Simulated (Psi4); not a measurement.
**C6H12 (cyclohexane) at MP2/6-31G(d) (spherical functions)**

Aim: the energy change on altering one bond length of C6H12 (cyclohexane) at MP2/6-31G* (spherical functions), from 2 runs. 

Program for the calculation: Psi4 1.11.

1 further run of the same task is left out (set aside as unsound or not needed). Runs told in other sessions of the task aren't counted.

## Step 1: Starting point

C6H12: 18 atoms, total charge 0, spin state singlet. As SMILES, `C1CCCCC1`. The shape is that of a PBE0-D4/def2-TZVP optimisation. This is one conformer, not always the lowest.

Some bond lengths: C1–C2 1.523 Å, C2–C3 1.523 Å, C3–C4 1.523 Å, C4–C5 1.523 Å, C1–C6 1.523 Å, C5–C6 1.523 Å, C1–H7 1.098 Å, C1–H8 1.094 Å, C2–H9 1.094 Å, C2–H10 1.098 Å, C3–H11 1.098 Å, C3–H12 1.094 Å, C4–H13 1.094 Å, C4–H14 1.098 Å, C5–H15 1.094 Å, C5–H16 1.098 Å. Some angles: C1–C2–C3 111.4°, C2–C1–C6 111.3°, C2–C3–C4 111.4°, C3–C4–C5 111.3°, C4–C5–C6 111.4°, C1–C6–C5 111.4°, C1–C2–H9 110.3°, C1–C2–H10 109.1°, C3–C2–H9 110.3°, C3–C2–H10 109.1°.

## Step 2: The energy at MP2/6-31G(d) (spherical functions)

job.dat reads:

```
memory 2.2 GB

molecule mol {
  C     -0.674400     1.121620    -0.670170
  C      0.748090     1.257610    -0.143380
  C      1.462600    -0.087190    -0.122410
  C      0.674400    -1.121620     0.670170
  C     -0.748090    -1.257610     0.143380
  C     -1.462600     0.087190     0.122410
  H     -0.639430     0.816280    -1.723860
  H     -1.183830     2.089710    -0.644310
  H      1.309880     1.977570    -0.746220
  H      0.716030     1.662980     0.876120
  H      1.587310    -0.443510    -1.153050
  H      2.469350     0.023290     0.291850
  H      1.183830    -2.089710     0.644310
  H      0.639430    -0.816280     1.723860
  H     -1.309880    -1.977570     0.746220
  H     -0.716030    -1.662980    -0.876120
  H     -1.587310     0.443510     1.153050
  H     -2.469350    -0.023290    -0.291850
  units angstrom
  symmetry c1
}

set {
  basis           6-31G*
  reference       rhf
  puream          true
  e_convergence   1e-09
  d_convergence   1e-08
  scf_type        pk
  num_frozen_docc 6
  mp2_type        conv
}

E, wfn = energy("mp2", return_wfn=True)
```

The run is started by

```
$ psi4 job.dat job.out -n 1
```

job.out, cut to the lines that bear on the results:

```text
[...]
  Running in c1 symmetry.
[...]
  Nuclear repulsion =  256.997799272149564
[...]
  Multiplicity = 1
[...]
  Nalpha       = 24
  Nbeta        = 24
[...]
    Number of basis functions: 108
[...]
   @RHF iter   1:  -234.05435851372960   -3.78321e-01   4.31474e-03 DIIS/ADIIS
[...]
   @RHF iter   9:  -234.20617892740933   -1.47793e-12   2.11567e-09 DIIS
[...]
    Orbital Energies [Eh]
    ---------------------
    Doubly Occupied:
       1A    -11.209328     2A    -11.209056     3A    -11.209056
       4A    -11.208450     5A    -11.208450     6A    -11.208126
       7A     -1.115291     8A     -1.000936     9A     -1.000932
      10A     -0.825454    11A     -0.825448    12A     -0.748030
      13A     -0.648636    14A     -0.604443    15A     -0.594584
      16A     -0.594569    17A     -0.524484    18A     -0.524480
      19A     -0.513203    20A     -0.477465    21A     -0.477446
      22A     -0.446475    23A     -0.424563    24A     -0.424560
[...]
  @RHF Final Energy:  -234.20617892740933
   => Energetics <=
    Nuclear Repulsion Energy =            256.9977992721495639
    One-Electron Energy =                -824.3610230099295677
    Two-Electron Energy =                 333.1570448103706781
    Total Energy =                       -234.2061789274093258
[...]
 Multipole Moments:
 ------------------------------------------------------------------------------------
     Multipole            Electronic (a.u.)      Nuclear  (a.u.)        Total (a.u.)
 ------------------------------------------------------------------------------------
 L = 1.  Multiply by 2.5417464519 to convert [e a0] to [Debye]
 Dipole X            :          0.0000000            0.0000000            0.0000000
 Dipole Y            :          0.0000000           -0.0000000            0.0000000
 Dipole Z            :         -0.0000000            0.0000000           -0.0000000
 Magnitude           :                                                    0.0000000
[...]
	SCS-MP2 Total Energy (a.u.)        :  -234.97769557303673
	SOS-MP2 Total Energy (a.u.)        :  -234.91526427787949
	SCSN-MP2 Total Energy (a.u.)       :  -234.53581616583966
[...]
	SOS-PI-MP2 Total Energy (a.u.)     :  -235.03344516962449
[...]
	MP2 Total Energy (a.u.)            :  -234.98437727160623
[...]
```

It took 16 s on 1 thread of Intel Xeon Platinum 8223CL at 3.00GHz (Skylake/Cascade Lake), shared host; peak memory 0.77 GiB.

## Step 3: The distorted shape at the same level

c6h12.xyz reads:

```xyz
18
C6H12
C     -0.711815     1.228521    -0.360965
C      0.710675     1.364511     0.165825
C      1.425185     0.019711     0.186795
C      0.636985    -1.014719     0.979375
C     -0.785505    -1.150709     0.452585
C     -1.500015     0.194091     0.431615
H     -0.676845     0.923181    -1.414655
H     -1.221245     2.196611    -0.335105
H      1.272465     2.084471    -0.437015
H      0.678615     1.769881     1.185325
H      1.587310    -0.443510    -1.153050
H      2.431935     0.130191     0.601055
H      1.146415    -1.982809     0.953515
H      0.602015    -0.709379     2.033065
H     -1.347295    -1.870669     1.055425
H     -0.753445    -1.556079    -0.566915
H     -1.624725     0.550411     1.462255
H     -2.506765     0.083611     0.017355
```

run.py reads:

```python
import numpy as np
from ase.calculators.psi4 import Psi4
from ase.io import read

atoms = read('c6h12.xyz')
calc = Psi4(atoms=atoms, method='mp2', basis='6-31G*', memory='2200MB', num_threads=1, charge=0, multiplicity=1, label='calc')
calc.psi4.set_options({'puream': True, 'e_convergence': 1e-09, 'd_convergence': 1e-08, 'scf_type': 'pk', 'num_frozen_docc': 6, 'mp2_type': 'conv'})
atoms.calc = calc

print(f'energy: {atoms.get_potential_energy():.6f} eV')
```

The run is started by

```
$ python run.py
```

calc.dat, cut to the lines that bear on the results:

```text
[...]
  Running in c1 symmetry.
[...]
  Nuclear repulsion =  255.719805192109391
[...]
  Multiplicity = 1
[...]
  Nalpha       = 24
  Nbeta        = 24
[...]
    Number of basis functions: 108
[...]
   @RHF iter   1:  -234.00888339751984   -5.24595e-01   4.31745e-03 DIIS/ADIIS
[...]
   @RHF iter  10:  -234.16545119687089   -4.70379e-11   9.04143e-09 DIIS
[...]
    Orbital Energies [Eh]
    ---------------------
    Doubly Occupied:
       1A    -11.247262     2A    -11.214232     3A    -11.214207
       4A    -11.210306     5A    -11.209768     6A    -11.209424
       7A     -1.115688     8A     -1.003735     9A     -0.997927
      10A     -0.828782    11A     -0.819152    12A     -0.736990
      13A     -0.652003    14A     -0.606722    15A     -0.596706
      16A     -0.577313    17A     -0.528990    18A     -0.527172
      19A     -0.517602    20A     -0.479847    21A     -0.461005
      22A     -0.428585    23A     -0.428581    24A     -0.419675
[...]
  @RHF Final Energy:  -234.16545119687089
   => Energetics <=
    Nuclear Repulsion Energy =            255.7198051921093906
    One-Electron Energy =                -821.7071643124373850
    Two-Electron Energy =                 331.8219079234570472
    Total Energy =                       -234.1654511968708903
[...]
 Multipole Moments:
 ------------------------------------------------------------------------------------
     Multipole            Electronic (a.u.)      Nuclear  (a.u.)        Total (a.u.)
 ------------------------------------------------------------------------------------
 L = 1.  Multiply by 2.5417464519 to convert [e a0] to [Debye]
 Dipole X            :         -0.0836375            0.0300311           -0.0536064
 Dipole Y            :          0.1491785           -0.0858039            0.0633746
 Dipole Z            :          0.4286522           -0.2481828            0.1804694
 Magnitude           :                                                    0.1986434
[...]
	SCS-MP2 Total Energy (a.u.)        :  -234.94176065106032
	SOS-MP2 Total Energy (a.u.)        :  -234.87926856967468
	SCSN-MP2 Total Energy (a.u.)       :  -234.49540938658691
[...]
	SOS-PI-MP2 Total Energy (a.u.)     :  -234.99823813180865
[...]
	MP2 Total Energy (a.u.)            :  -234.94777525169755
[...]
```

On the terminal:

```text
energy: -6393.254608 eV
```

Run time: 16 s. Hardware: 1 thread of Intel Xeon Platinum 8223CL at 3.00GHz (Skylake/Cascade Lake), shared host; peak memory 0.78 GiB.

## Step 4: Outcome

Level: MP2/6-31G* (spherical functions), 6 core orbitals frozen.

| quantity | value |
| --- | --- |
| first shape: total energy | -234.98438 Eh |
| first shape: HOMO energy (Hartree–Fock orbitals) | -11.55 eV |
| first shape: LUMO energy (Hartree–Fock orbitals) | 6.15 eV |
| first shape: HOMO–LUMO gap (Hartree–Fock orbitals) | 17.70 eV |
| first shape: correlation energy (6 core orbitals frozen) | -778.2 mEh |
| distorted shape: total energy | -234.94778 Eh |
| distorted shape: HOMO energy (Hartree–Fock orbitals) | -11.42 eV |
| distorted shape: LUMO energy (Hartree–Fock orbitals) | 5.70 eV |
| distorted shape: HOMO–LUMO gap (Hartree–Fock orbitals) | 17.12 eV |
| distorted shape: correlation energy (6 core orbitals frozen) | -782.3 mEh |
| energy change with the C3–H11 bond stretched from 1.098 to 1.427 Å | 0.996 eV |

What this shows: With the C3–H11 bond stretched from 1.098 to 1.427 Å the energy rises by 1.00 eV (23.0 kcal/mol). The first shape isn't relaxed at this level, so the change isn't measured from a minimum.
